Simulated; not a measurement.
Species: CCl$_{2}$, charge 0, multiplicity 1. SMILES: Cl[C]Cl
Structure (B3LYP-D3(BJ)/def2-TZVP minimum search):
```xyz
3

Cl    -1.4025    -0.2001     0.0210
C     -0.0305     0.8441     0.0088
Cl     1.4133    -0.0978    -0.0241
```

Wanted: enthalpy of formation at 298 K, in kcal/mol. Set-up: open shells spin-unrestricted; spin-orbit terms left out; 6-31G* and kin with 6d, 5d where marked; dispersion terms only where a functional's name holds one; non-relativistic. Ab initio and DFT rows: single points at B3LYP-D3(BJ) geometries, with unscaled harmonic terms from B3LYP/6-31G* at its own minima, enthalpies of formation by atomisation with measured atoms.

| species | coefficient | E at B3LYP/6-31G*, Eh | E at wB97M-V/def2-TZVPD, Eh | H(298 K) - E, kcal/mol |
|---|---|---|---|---|
| Cl[C]Cl | +1 | -958.38245 | -958.38337 | 5.24 |
| C atom | -1 | -37.84628 | -37.84643 | - |
| Cl atom | -2 | -460.13624 | -460.12609 | - |

The atoms take no thermal term, since their enthalpies of formation at 0 K are used: the result is the sum of coefficient times E, plus the molecule's thermal term, plus number times (enthalpy of formation minus H(298) - H(0)) over the atoms. Measured values of the atoms (G2/97 table in ASE), kcal/mol:

```json
[
 {"atom": "C", "number": "1", "enthalpy of formation of the gas at 0 K": "169.98", "H(298) - H(0) of the element's standard state": "0.25"},
 {"atom": "Cl", "number": "2", "enthalpy of formation of the gas at 0 K": "28.59", "H(298) - H(0) of the element's standard state": "1.10"}
]
```

 1 Eh = 627.5095 kcal/mol.

**Question.** Work the quantity out at each level.

**Answer.** 
- B3LYP/6-31G*: the sum of coefficient times E is -0.26369 Eh, or -165.47 kcal/mol; the thermal terms add 5.24; the atoms' measured terms add 224.71. Result: 64.5 kcal/mol.
- wB97M-V/def2-TZVPD: the sum of coefficient times E is -0.28476 Eh, or -178.69 kcal/mol; the thermal terms add 5.24; the atoms' measured terms add 224.71. Result: 51.3 kcal/mol.
